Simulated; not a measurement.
## Diamond-structure Si: width of the whole s-p valence band by level of theory

No measured value is used here.

Problem. Put these levels in order of the width of the whole s-p valence band that they give for diamond-structure Si, smallest first: B3LYP (VWN-RPA form), PBE0, PBEsol.

Solution. PBEsol (11.99 eV), B3LYP (VWN-RPA form) (13.03 eV), PBE0 (13.41 eV)

Widths are read from band energies on the run's k points.  Values are at the measured cell. Cutoffs and k meshes differ between the levels. The program's density-functional and Hartree–Fock values are scalar-relativistic unless marked +SOC, with PAW data made under PBE.
